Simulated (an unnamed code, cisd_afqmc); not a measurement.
Species: HO2, charge 0, doublet. HO2 (SMILES [O]O, doublet).
wB97X-D3(BJ)/def2-SVP geometry:
```
O
H 1 0.9780
O 1 1.3049 2 106.09
```
Charge 0, spin multiplicity 2.

Total energies in cc-pVTZ, 13 correlated electrons, 2 frozen orbitals. Open shells are spin-unrestricted; no spin-orbit coupling. Cores are frozen in correlated methods. No relativity. AFQMC is phaseless with a CISD trial state; ± is one standard error, without the phaseless bias. Outlying blocks are dropped, and bars are widened where a walk drifts. Over all cases where full CI ran beside it in this data, AFQMC minus full CI had a median of +0.1 mEh and passed +0.4 mEh in a tenth of the cases.

| method | program | energy (Eh) | minus AFQMC/CISD (mEh) |
|---|---|---|---|
| HF | unnamed code | -150.23697 | 475.5 ± 0.3 |
| MP2 | unnamed code | -150.67962 | 32.8 ± 0.3 |
| CCSD | unnamed code | -150.69517 | 17.2 ± 0.3 |
| CCSD(T) | unnamed code | -150.71193 | 0.5 ± 0.3 |
| AFQMC/CISD | cisd_afqmc | -150.7124 ± 0.0003 | 0.0 |

The unnamed code is a program for electronic structure.
